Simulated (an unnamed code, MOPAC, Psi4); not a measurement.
Reaction (SMILES): C(=C)C=C -> C=[C]C=C + H atom (the C-H bond breaks)

Wanted: bond dissociation energy (enthalpy at 298 K), in kcal/mol. Terms: no spin-orbit coupling; six Cartesian d functions in 6-31G* and its kin unless marked 5d; dispersion terms only where a functional's name holds one; UHF or UKS for open shells; PM7 with its own dispersion and hydrogen-bond terms; non-relativistic. First-principles rows: single points at B3LYP-D3(BJ) geometries (unnamed code), with unscaled harmonic terms from B3LYP/6-31G* at its own minima. Semi-empirical rows: MOPAC heats of formation at their own minima for 298 K.

| species | coefficient | E at wB97X-D/6-31G* (Psi4), Eh | E at B3LYP/def2-TZVPD (unnamed code), Eh | H(298 K) - E, kcal/mol | heat of formation at PM7 (MOPAC), kcal/mol |
|---|---|---|---|---|---|
| C=CC=C | -1 | -155.93141 | -156.05832 | 57.14 | 27.17 |
| C=[C]C=C | +1 | -155.26243 | -155.39111 | 47.93 | 57.02 |
| H atom | +1 | -0.50061 | -0.50215 | 1.48 | 52.10 |

 1 Eh = 627.5095 kcal/mol.

Question: Work the quantity out at each level.

Answer: 
- wB97X-D/6-31G*: the sum of coefficient times E is 0.16837 Eh, or 105.65 kcal/mol; the thermal terms add -7.73. Result: 97.9 kcal/mol.
- B3LYP/def2-TZVPD: the sum of coefficient times E is 0.16506 Eh, or 103.58 kcal/mol; the thermal terms add -7.73. Result: 95.8 kcal/mol.
- PM7: the sum of coefficient times heat of formation is 81.95 kcal/mol; it needs no thermal term.
